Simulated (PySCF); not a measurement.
# [NH4]+ (ammonium) at MP2/STO-3G

Aim: the energy change on altering one bond length of [NH4]+ (ammonium) at MP2/STO-3G, from 2 runs. The job is set up through a Python script.

The results are computed with PySCF 2.14.0.

### 1 The molecule

The species is [NH4]+ (5 atoms), meant as a singlet with charge +1. SMILES: `[NH4+]`. The coordinates come from a GFN2-xTB relaxation.

Bond lengths: N1–H2 1.030 Å, N1–H3 1.029 Å, N1–H4 1.030 Å, N1–H5 1.030 Å. Angles: H2–N1–H3 109.5°, H2–N1–H4 109.4°, H2–N1–H5 109.5°, H3–N1–H4 109.5°, H3–N1–H5 109.4°, H4–N1–H5 109.5°.

### 2 The energy at MP2/STO-3G

job.py

```python
from pyscf import gto, mp

molecule = gto.M(
    atom='''
N      0.000151     0.000094    -0.000019
H      0.861469    -0.851737     1.522458
H     -1.847963     0.411091     0.447015
H      0.045505    -1.204417    -1.527314
H      0.940857     1.644969    -0.442139
''',
    verbose=4,
    basis='sto-3g',
    unit='bohr',
    charge=1,
    spin=0,
    max_memory=1860,
)

mf = molecule.RHF()
mf.conv_tol = 1e-10
mf.kernel()
if not mf.converged:
    mf = mf.newton().run(mf.mo_coeff, mf.mo_occ)

pt = mp.MP2(mf, frozen=1).run()
e_final = pt.e_tot
print('Final energy', e_final)
```

Command:

```console
OMP_NUM_THREADS=1 python job.py
```

The program printed:

```text
PySCF version 2.14.0

[INPUT] num. atoms = 5
[INPUT] num. electrons = 10
[INPUT] charge = 1
[INPUT] spin (= nelec alpha-beta = 2S) = 0
[INPUT] symmetry False subgroup None
[INPUT] Mole.unit = bohr
[INPUT] Symbol           X                Y                Z      unit          X                Y                Z       unit  Magmom
[INPUT]  1 N      0.000079905759   0.000049742658  -0.000010054367 AA    0.000151000000   0.000094000000  -0.000019000000 Bohr   0.0
[INPUT]  2 H      0.455869762714  -0.450719810097   0.805650078183 AA    0.861469000000  -0.851737000000   1.522458000000 Bohr   0.0
[INPUT]  3 H     -0.977899906223   0.217539988814   0.236550150939 AA   -1.847963000000   0.411091000000   0.447015000000 Bohr   0.0
[INPUT]  4 H      0.024080208983  -0.637350028845  -0.808219762719 AA    0.045505000000  -1.204417000000  -1.527314000000 Bohr   0.0
[INPUT]  5 H      0.497880083135   0.870480107470  -0.233969882859 AA    0.940857000000   1.644969000000  -0.442139000000 Bohr   0.0

nuclear repulsion = 16.2800326474841
number of shells = 7
number of NR pGTOs = 27
number of NR cGTOs = 9
basis = sto-3g
ecp = {}

******** <class 'pyscf.scf.hf.RHF'> ********
method = RHF
initial guess = minao
damping factor = 0
level_shift factor = 0
DIIS = <class 'pyscf.scf.diis.CDIIS'>
diis_start_cycle = 1
diis_space = 8
diis_damp = 0
SCF conv_tol = 1e-10
SCF conv_tol_grad = None
SCF max_cycles = 50
direct_scf = True
direct_scf_tol = 1e-13
Set gradient conv threshold to 1e-05
Initial guess from minao.
init E= -56.0617631407551
  HOMO = -0.569136095186687  LUMO = 0.438726726249277  gap/eV = 27.42534
cycle= 1 E= -55.858178143818  delta_E= 0.204  |g|= 0.187  |ddm|= 2.16
  HOMO = -1.03951988049472  LUMO = 0.202995227278891  gap/eV = 33.81056
cycle= 2 E= -55.8674382703834  delta_E= -0.00926  |g|= 0.0482  |ddm|= 0.272
  HOMO = -1.0021181965405  LUMO = 0.228480403211533  gap/eV = 33.48629
cycle= 3 E= -55.8680752826428  delta_E= -0.000637  |g|= 0.000384  |ddm|= 0.0557
  HOMO = -1.00222064414688  LUMO = 0.228572188980105  gap/eV = 33.49158
cycle= 4 E= -55.8680752964517  delta_E= -1.38e-08  |g|= 3.72e-05  |ddm|= 0.00027
  HOMO = -1.0022142296958  LUMO = 0.228579533470597  gap/eV = 33.49160
cycle= 5 E= -55.8680752969869  delta_E= -5.35e-10  |g|= 7.94e-07  |ddm|= 7.23e-05
  HOMO = -1.00221569604234  LUMO = 0.22858051205348  gap/eV = 33.49167
cycle= 6 E= -55.868075296987  delta_E= -9.95e-14  |g|= 3.22e-07  |ddm|= 1.5e-06
  HOMO = -1.00221530572122  LUMO = 0.228580190196327  gap/eV = 33.49165
Extra cycle  E= -55.8680752969871  delta_E= -7.11e-14  |g|= 7.25e-08  |ddm|= 4.55e-07
converged SCF energy = -55.8680752969871

******** <class 'pyscf.mp.mp2.RMP2'> ********
nocc = 4, nmo = 8
frozen orbitals 1
E(RMP2) = -55.929888709464  E_corr = -0.0618134124769281
E(SCS-RMP2) = -55.9374863279329  E_corr = -0.0694110309458456
E_corr(same-spin) = -0.00549815079977088
E_corr(oppo-spin) = -0.0563152616771572
Final energy -55.92988870946402
```

Wall time 0.64 s (1 thread of Arm Neoverse V2, shared host); peak memory 0.12 GiB.

### 3 The distorted shape

input.py

```python
from pyscf import gto, scf, mp

mol = gto.Mole()
mol.atom = '''
N     -0.019121     0.509992     0.646586
H      0.436669     0.059222     1.452246
H     -0.997101     0.727482     0.883146
H      0.024080    -0.637350    -0.808220
H      0.478679     1.380422     0.412626
'''
mol.verbose = 3
mol.basis = 'sto-3g'
mol.max_memory = 1860
mol.charge = 1
mol.build()

mf = scf.RHF(mol)
mf.conv_tol = 1e-10
mf.kernel()
if not mf.converged:
    mf = mf.newton().run(mf.mo_coeff, mf.mo_occ)

pt = mp.MP2(mf, frozen=1).run()
e_tot = pt.e_tot
print('Final energy', e_tot)
```

Command:

```console
OMP_NUM_THREADS=1 python input.py
```

The program printed:

```text
converged SCF energy = -55.6672452082164
E(RMP2) = -55.7571718883881  E_corr = -0.0899266801716596
E(SCS-RMP2) = -55.7676879174396  E_corr = -0.100442709223127
Final energy -55.7571718883881
```

Wall time 0.65 s (1 thread of Arm Neoverse V2, shared host); peak memory 0.11 GiB.

### 4 Summary of results

Level: MP2/STO-3G, 1 core orbital frozen.

| quantity | value |
| --- | --- |
| first shape: total energy | -55.92989 Eh |
| first shape: HOMO energy (Hartree–Fock orbitals) | -27.27 eV |
| first shape: LUMO energy (Hartree–Fock orbitals) | 6.22 eV |
| first shape: HOMO–LUMO gap (Hartree–Fock orbitals) | 33.49 eV |
| first shape: correlation energy (1 core orbital frozen) | -61.8 mEh |
| distorted shape: total energy | -55.75717 Eh |
| distorted shape: HOMO energy (Hartree–Fock orbitals) | -20.13 eV |
| distorted shape: LUMO energy (Hartree–Fock orbitals) | -5.16 eV |
| distorted shape: HOMO–LUMO gap (Hartree–Fock orbitals) | 14.97 eV |
| distorted shape: correlation energy (1 core orbital frozen) | -89.9 mEh |
| energy change with the N1–H4 bond stretched from 1.030 to 1.853 Å | 4.700 eV |

What this shows: With the N1–H4 bond stretched from 1.030 to 1.853 Å the energy rises by 4.70 eV (108 kcal/mol). The first shape isn't relaxed at this level, so the change isn't measured from a minimum. The minimal basis adds a large error of its own.
